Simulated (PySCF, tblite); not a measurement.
## 2 × ammonia and dichloromethane

A gas-phase complex of 2 × ammonia and dichloromethane; neutral, singlet. The structure comes from a short search (6 tight-binding starts) and was relaxed by PBE0-D3(BJ)/def2-SVPD; another way of binding may lie lower. No frequency run checks that it is a minimum.

```tsv
part	name	SMILES	atoms	charge	multiplicity
1	ammonia	N	1–4	0	1
2	ammonia	N	5–8	0	1
3	dichloromethane	ClCCl	9–13	0	1
```

Coordinates in Å:
```
N1      0.037   -0.171   -0.148
H2     -0.616   -0.130   -0.924
H3     -0.050    0.696    0.376
H4      0.978   -0.173   -0.536
N5      0.423   -2.109    2.242
H6     -0.400   -2.253    2.820
H7      0.124   -1.629    1.386
H8      0.766   -3.028    1.977
Cl9     1.581    1.759    2.468
C10     2.542    0.266    2.461
Cl11    3.451    0.062    0.949
H12     3.265    0.331    3.279
H13     1.854   -0.590    2.564
```

```csv
contact,kind (by geometry),distance (Å),angle (°)
H13···N5,C–H hydrogen bond,2.112,165
H7···N1,hydrogen bond,2.118,160
```

Interaction energies are complex less parts, with the parts frozen as they stand in it; counterpoise-corrected, in kcal/mol (PySCF).

Question: How strongly do the parts interact, level by level?

Answer: 
```csv
level,interaction,superposition error removed
wB97M-D3(BJ)/def2-SVPD,-10.59,-2.56
PBE0-D3(BJ)/def2-SVPD,-11.52,-2.56
```

Question: What holds them together? Decompose the wB97M-D3(BJ)/def2-SVPD energy: frozen parts, their antisymmetrised product, then relaxation.

Answer: electrostatic -17.6, Pauli repulsion +17.4, orbital relaxation -9.5, dispersion correction -3.4 kcal/mol, which sum to the value before the counterpoise correction; the Pauli term holds the exchange-correlation of the frozen density too. Of the attraction, 58 % is electrostatic, 31 % is orbital relaxation, 11 % is dispersion correction.

The orbital term holds the superposition error of 2.6 kcal/mol.

The parts were also relaxed and run alone, at the levels used for the complex: shieldings by PBE0/pcSseg-1.

Values alone: C10–H13 bond (Å): 1.094; shielding of H13 (ppm): 26.04; shielding of N5 (ppm): 266.6; shielding of H7 (ppm): 31.64; shielding of N1 (ppm): 266.6.

Question: How do these values change when the complex forms?

Answer: 
```
              property  alone  in the complex  change
      C10–H13 bond (Å)  1.094           1.103  +0.009
shielding of H13 (ppm)  26.04           22.37   -3.67
 shielding of N5 (ppm)  266.6           252.8   -13.8
 shielding of H7 (ppm)  31.64           27.26   -4.38
 shielding of N1 (ppm)  266.6           251.7   -14.9
```

Run times (inputs of 13 atoms, wall time, on one thread of Arm Neoverse V1): PBE0/pcSseg-1 NMR shielding in PySCF, 16 s. The hosts were shared with other jobs.
